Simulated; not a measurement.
in.yaml

```yaml
crystal:
  periodic: [false, false, false]
  atoms:
    - {symbol: P, position_ang: [-0.018907, -0.273923, 1.058989]}
    - {symbol: B, position_ang: [-0.019740, 1.222009, 0.013385]}
    - {symbol: P, position_ang: [0.028224, -0.230756, -1.063679]}
    - {symbol: H, position_ang: [-0.074553, 2.401605, 0.000574]}
basis:
  gaussian: {orbitals: STO-3G}
magnetization: {spin_polarized: false}
correlation: {method: ccsd_t, electrons: outside_noble_gas, diis_vectors: 4}
```

```sh
$ dft run in.yaml --threads 1 --pin off --events-out ev --progress --plain --max-ram 2393MiB
```

The program prints:

```
272 factors; integrals over basis functions are off by at most 5.4e-5 eV
mean field evaluation 1: about -19013.1065 eV, gradient 1.0e1 eV
mean field evaluation 2: about -19013.1319 eV, gradient 9.9e0 eV
mean field evaluation 4: about -19013.6241 eV, gradient 1.3e0 eV
mean field evaluation 8: about -19013.6325 eV, gradient 1.7e-6 eV
mean field -19013.63253956 eV, -698.7381079259 hartree, gradient 7.4e-6 eV, S^2 0.000000; 0 other end points of the search recorded, 0 dependent functions left out; unrestricted orbitals would lower it
mean field evaluation 16: about -19013.6925 eV, gradient 5.4e0 eV
11 core orbitals not correlated: weight in the atoms' cores, before any rotation towards them, 1.000 or more for the frozen orbitals, at most 0.000 for the correlated occupied ones
reference -19013.63253956 eV, -698.7381079259 hartree; 7, 7 occupied and 6, 6 virtual orbitals, 272 factors
second order -4.19860991 eV of doubles, -0.00000000 eV of singles
cycle   1  -4.33040431 eV  change   -1.3e-1 eV  update   5.8e-2
cycle   2  -4.47924977 eV  change   -1.5e-1 eV  update   2.2e-2
cycle   3  -4.51621405 eV  change   -3.7e-2 eV  update   8.6e-3
cycle   4  -4.52145203 eV  change   -5.2e-3 eV  update   2.8e-3
cycle   5  -4.52210155 eV  change   -6.5e-4 eV  update   7.6e-4
cycle   6  -4.52155746 eV  change    5.4e-4 eV  update   2.8e-4
cycle   7  -4.52179630 eV  change   -2.4e-4 eV  update   1.1e-4
cycle   8  -4.52176723 eV  change    2.9e-5 eV  update   4.1e-5
cycle   9  -4.52177183 eV  change   -4.6e-6 eV  update   2.0e-5
cycle  10  -4.52175602 eV  change    1.6e-5 eV  update   1.0e-5
perturbative correction -0.17525274 eV, -0.0064404195 hartree
Total energy: -19018.32954832 eV, -698.9107198142 hartree
```

Ran on 1 thread of Intel Xeon, shared host: 0.21 s wall, 0.18 GiB peak host memory.
